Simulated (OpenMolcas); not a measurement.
# BH2 (boron dihydride): a chain of runs

We compute a series of 9 runs (ROHF/6-31G**, CASSCF(5,6)/6-31G**, CASPT2(5,6)/6-31G**, CASPT2[IPEA 0](5,6)/6-31G**, SC-NEVPT2(5,6)/6-31G**, PC-NEVPT2(5,6)/6-31G**, MC-PDFT[tPBE](5,6)/6-31G**, MRCI(5,6)/6-31G**, and more) of BH2 (boron dihydride). 

Program for the calculation: OpenMolcas 26.06.

### Step 1. Starting point

The species is BH2 (3 atoms), meant as a doublet with charge 0. SMILES: `[BH2]`. The B1–H3 distance was set to 2.029 Å, away from the relaxed value. At this shape a bond of the SMILES string is far longer than usual.

Bond lengths: B1–H2 1.159 Å.

### Step 2. The energy at ROHF/6-31G(d,p) (spherical functions) (run 1)

Input file struct.xyz:

```xyz
3

B      0.867129     0.323427     0.517352
H      0.884309     1.474977     0.649692
H     -0.542860    -0.819090    -0.389630
```

Input file step1.inp:

```
&GATEWAY
BasLib
$CurrDir
Coord
struct.xyz
Basis
6-31Gss
Group
NoSym
&SEWARD
&SCF
UHF
Spin
2
PrOrbitals
1 1
&RASSCF
FileOrb
$Project.UnaOrb
Spin
2
Nactel
1 0 0
Inactive
3
Ras2
1
OutOrbitals
Canonical
OrbListing
Nothing
```

The basis set 6-31G** is read from a file made from the Basis Set Exchange's data (not shown).

Run with:

```sh
$ export MOLCAS_MEM=1860
$ pymolcas step1.inp > step1.log
```

Standard output:

```text
--- Start Module: gateway ---
[...]
--- Stop Module: gateway /rc=_RC_ALL_IS_WELL_ ---
[...]
      Basis functions           24
[...]
--- Start Module: scf ---
[...]
       Convergence after  29 Iterations
[...]
::    Total SCF energy                                -25.6479362106
[...]
      Total spin, S                                     0.6249305149
[...]
--- Stop Module: scf /rc=_RC_ALL_IS_WELL_ ---
--- Start Module: rasscf ---
[...]
      Number of active orbitals                  1
[...]
      Spin quantum number                      0.5
[...]
      Active orbitals                            1
[...]
      Number of CSFs                             1
[...]
      Number of root(s) required                 1
[...]
      Convergence after 13 iterations
[...]
      printout of CI-coefficients larger than  0.05 for root  1
      energy=     -25.636631
      conf/sym  1     Coeff  Weight
             1  u   1.00000 1.00000
      Natural orbitals and occupation numbers for root  1
      sym 1:   1.000000
      ************************************************************************************************************************
      *                                                    Final results                                                     *
[...]
::    RASSCF root number  1 Total energy:    -25.63663105
[...]
      Total electronic charge=    7.000000
      Total            charge=   -0.000000
[...]
      Dipole Moment (debye):
      Origin of the operator (angstrom)=    0.7594    0.3241    0.4574
                   X=  8.7047E-01               Y=  1.2427E+00               Z=  6.1723E-01           Total=  1.6380E+00
      Quadrupole Moment (debye*angstrom):
[...]
--- Stop Module: rasscf /rc=_RC_ALL_IS_WELL_ ---
[...]
```

Wall time 2.4 s (1 thread of Arm Neoverse V2, shared host); peak memory 0.37 GiB.

### Step 3. A single-point energy at CASSCF(5,6)/6-31G(d,p) (spherical functions) (run 2)

struct.xyz is that of step 2.

Input file step2.inp:

```
&gateway
baslib=$CurrDir
coord=struct.xyz
basis=6-31Gss
group=NoSym
&seward
&rasscf
fileorb=$CurrDir/step1.RasOrb
spin=2
nactel=5 0 0
inactive=1
ras2=6
orblisting=Nothing
orbappear=Compact
```

The basis set 6-31G** is read from a file made from the Basis Set Exchange's data (not shown).

Run with:

```sh
$ export MOLCAS_MEM=1860
$ pymolcas step2.inp > step2.log
```

Standard output:

```text
--- Start Module: gateway ---
[...]
--- Stop Module: gateway /rc=_RC_ALL_IS_WELL_ ---
--- Start Module: seward ---
[...]
      Basis functions           24
--- Stop Module: seward /rc=_RC_ALL_IS_WELL_ ---
--- Start Module: rasscf ---
[...]
      Number of active orbitals                  6
[...]
      Spin quantum number                      0.5
[...]
      Active orbitals                            6
[...]
      Number of CSFs                           210
[...]
      Number of root(s) required                 1
[...]
      Convergence after 15 iterations
[...]
      printout of CI-coefficients larger than  0.05 for root  1
      energy=     -25.698239
      conf/sym  111111     Coeff  Weight
             1  22u000  -0.95046 0.90337
             8  2ud0u0   0.08203 0.00673
            14  2020u0  -0.11437 0.01308
            23  2uu0d0   0.05088 0.00259
            31  2u0200  -0.07518 0.00565
            34  2u0020   0.10452 0.01092
[...]
      Natural orbitals and occupation numbers for root  1
      sym 1:   1.977552   1.859490   0.994089   0.026506   0.126828   0.015535
      ************************************************************************************************************************
      *                                                    Final results                                                     *
[...]
::    RASSCF root number  1 Total energy:    -25.69823950
[...]
      Total electronic charge=    7.000000
      Total            charge=   -0.000000
[...]
      Dipole Moment (debye):
      Origin of the operator (angstrom)=    0.7594    0.3241    0.4574
                   X=  4.4533E-01               Y=  9.3152E-01               Z=  3.4730E-01           Total=  1.0893E+00
      Quadrupole Moment (debye*angstrom):
[...]
--- Stop Module: rasscf /rc=_RC_ALL_IS_WELL_ ---
[...]
```

It took 1.8 s on 1 thread of Arm Neoverse V2, shared host; peak memory 0.37 GiB.

Runs 3 to 8 aren't shown in full; the table further down has their settings and results.

### Step 4. A single-point energy at MRACPF(5,6)/6-31G(d,p) (spherical functions) (run 9)

struct.xyz is that of step 3.

Input file step9.inp:

```
&GATEWAY
 BasLib
 $CurrDir
 Coord
 struct.xyz
 Basis
 6-31Gss
 Group
 NoSym

&SEWARD

&RASSCF
 FileOrb
 $CurrDir/step2.RasOrb
 Spin
 2
 Nactel
 5 0 0
 Inactive
 1
 Ras2
 6
 OrbListing
 Nothing
 OrbAppear
 Compact

&MOTRA
 LumOrb
 Frozen
 1

&GUGA
 Electrons
 5
 Spin
 2
 Inactive
 0
 Active
 6
 CIAll
 1

&MRCI
 ACPF
```

The basis set 6-31G** is read from a file made from the Basis Set Exchange's data (not shown).

Run with:

```sh
$ export MOLCAS_MEM=1860
$ pymolcas step9.inp > step9.log
```

Standard output:

```text
--- Start Module: gateway ---
[...]
--- Stop Module: gateway /rc=_RC_ALL_IS_WELL_ ---
[...]
      Basis functions           24
[...]
      Number of active orbitals                  6
[...]
      Spin quantum number                      0.5
[...]
      Active orbitals                            6
[...]
      Number of CSFs                           210
[...]
      Number of root(s) required                 1
[...]
      Convergence after  5 iterations
[...]
      printout of CI-coefficients larger than  0.05 for root  1
      energy=     -25.698239
      conf/sym  111111     Coeff  Weight
             1  22u000  -0.95046 0.90337
             8  2ud0u0   0.08203 0.00673
            14  2020u0  -0.11436 0.01308
            23  2uu0d0   0.05088 0.00259
            31  2u0200  -0.07518 0.00565
            34  2u0020   0.10452 0.01092
[...]
      Natural orbitals and occupation numbers for root  1
      sym 1:   1.977552   1.859489   0.994089   0.026506   0.126830   0.015535
      ************************************************************************************************************************
      *                                                    Final results                                                     *
[...]
::    RASSCF root number  1 Total energy:    -25.69823950
[...]
      Dipole Moment (debye):
      Origin of the operator (angstrom)=    0.7594    0.3241    0.4574
                   X=  4.4536E-01               Y=  9.3152E-01               Z=  3.4732E-01           Total=  1.0894E+00
      Quadrupole Moment (debye*angstrom):
[...]
      *** WARNING: Default frozen orbitals is overwritten by user input.
      *** Default values:   1
[...]
--- Start Module: guga ---
[...]
--- Stop Module: guga /rc=_RC_ALL_IS_WELL_ ---
--- Start Module: mrci ---
[...]
       USE THE DEFAULT ACPF G-VALUE GFAC=  0.40000000000000002
[...]
    MR ACPF CALCULATION.
[...]
            REFERENCE CI ENERGY:   -25.69823950
[...]
        ACPF CORRELATION ENERGY:    -0.04120792
                    ACPF ENERGY:   -25.73944742
[...]
      Total electronic charge=    7.000000
      Total            charge=    0.000000
[...]
  ACPF State   1     Total energy:    -25.73944742
[...]
--- Stop Module: mrci /rc=_RC_ALL_IS_WELL_ ---
[...]
```

Wall time 2 s (1 thread of Arm Neoverse V2, shared host); peak memory 0.37 GiB.

### Step 5. Overview of the runs

```tsv
run	level	active rule	inactive	energy (Eh)	dipole moment (D) of the reference	wall time
1	ROHF/6-31G** (spherical functions)	–	–	-25.636631	1.64	2.4 s
2	CASSCF(5,6)/6-31G** (spherical functions)	full valence	1	-25.698239	1.09	1.8 s
3	CASPT2(5,6)/6-31G** (spherical functions)	full valence	1	-25.731151	1.09	1.6 s
4	CASPT2[IPEA 0](5,6)/6-31G** (spherical functions)	full valence	1	-25.732301	1.09	1.6 s
5	SC-NEVPT2(5,6)/6-31G** (spherical functions)	full valence	1	-25.728157	1.09	1.6 s
6	PC-NEVPT2(5,6)/6-31G** (spherical functions)	full valence	1	-25.728630	1.09	1.7 s
7	MC-PDFT[tPBE](5,6)/6-31G** (spherical functions)	full valence	1	-25.776435	1.09	1.8 s
8	MRCI(5,6)/6-31G** (spherical functions)	full valence	1	-25.738965	1.09	2 s
9	MRACPF(5,6)/6-31G** (spherical functions)	full valence	1	-25.739447	1.09	2 s
```

### Step 6. Results

```
                                                  quantity         value
                  run 9, MRACPF(5,6)/6-31G**: total energy  -25.73945 Eh
run 9, MRACPF(5,6)/6-31G**: dipole moment (CASSCF density)        1.09 D
```

What this shows: Below the ROHF energy at the same shape and in the same basis (6-31G**): CASSCF(5,6) -61.6 mEh; CASPT2(5,6) -94.5 mEh; CASPT2[IPEA 0](5,6) -95.7 mEh; SC-NEVPT2(5,6) -91.5 mEh; PC-NEVPT2(5,6) -92.0 mEh; MRCI(5,6) -102.3 mEh. Active-space methods hold only the correlation inside their space unless a perturbation or CI step follows. All runs together took 17 s, the longest 2.4 s.
